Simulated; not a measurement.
Surface energy of the (110) face of bcc Mo at several levels of theory

No measured value is used here.

| level (code) | value (J/m²) |
|---|---|
| LDA | 3.23 |
| PBE | 2.82 |
| PBEsol | 3.13 |
| r²SCAN | (withheld) |

Task: Complete the blanks.

Result: 
- r²SCAN, value (J/m²): 3.03

Computed faces are unreconstructed. Each level is taken at its own relaxed cell. The program's density-functional and Hartree–Fock values are scalar-relativistic unless marked +SOC, with PAW data made under PBE.
